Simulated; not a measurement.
**Worked energetics: Si(100)-2x1:H with two neighbouring bare sites**

Periodic model of Si(100)-2x1:H with two neighbouring bare sites, 5 layers (cell 7.7 x 15.3 Å; k mesh 2x1x1). All values below come from PBE-D3(BJ) (plane waves to 420 eV, PAW). The slab states were run without spin polarisation. Before H2O arrives, the bare silicon dimer was left flat (mirror-symmetric), whereas such dimers buckle to lower their energy, so the adsorption energy below comes out too strong and the ratio of reaction to desorption too high. Energies are electronic; tops by NEB or saddle search, between local minima that need not be the lowest, on an unconverged cell and mesh. The saddle order is not shown.

Consider this step: H2O dissociates at its O-H bond, O on Si and H on Si (intradimer).

Total energies of the cell in eV (only differences have meaning):

| state | energy (eV) |
|---|---|
| slab before H2O arrives | -25785.302 |
| free H2O in a box | -599.232 |
| start | -26385.344 |
| top of the barrier | -26385.117 |
| end | -26387.062 |

Work out the barrier, the reaction energy, the back barrier, the adsorption energy, whether reaction or desorption wins, the rate at 673 K and the temperature at which it reaches one per second, for an assumed prefactor of 1e13 per second.

Barrier = -26385.117 - (-26385.344) = 0.23 eV. Reaction energy = -26387.062 - (-26385.344) = -1.72 eV. Back barrier = barrier - reaction energy = 1.95 eV.
Adsorption energy = -26385.344 - (-25785.302) - (-599.232) = -0.81 eV. Against the free H2O and the slab the top lies at adsorption energy + barrier = -0.58 eV, below the separated reactants, so on energy alone an adsorbed molecule reacts more readily than it leaves.
With equal prefactors, reaction over desorption at 673 K = exp((0.81 - 0.23) / 0.0580) = about 10^4.3; desorption usually has the larger prefactor, which lowers this ratio.
With an assumed prefactor of 1e13 per second, the rate at 673 K (kT = 0.0580 eV) is 1e13 x exp(-0.23 / 0.0580) = about 10^11.3 per second, and it reaches one per second at T = 0.23 / (8.617e-5 x ln 1e13) = about 90 K. A hydrogen atom moves in this step, so zero-point energy and tunnelling, left out here, usually make it faster, above all at low temperature.
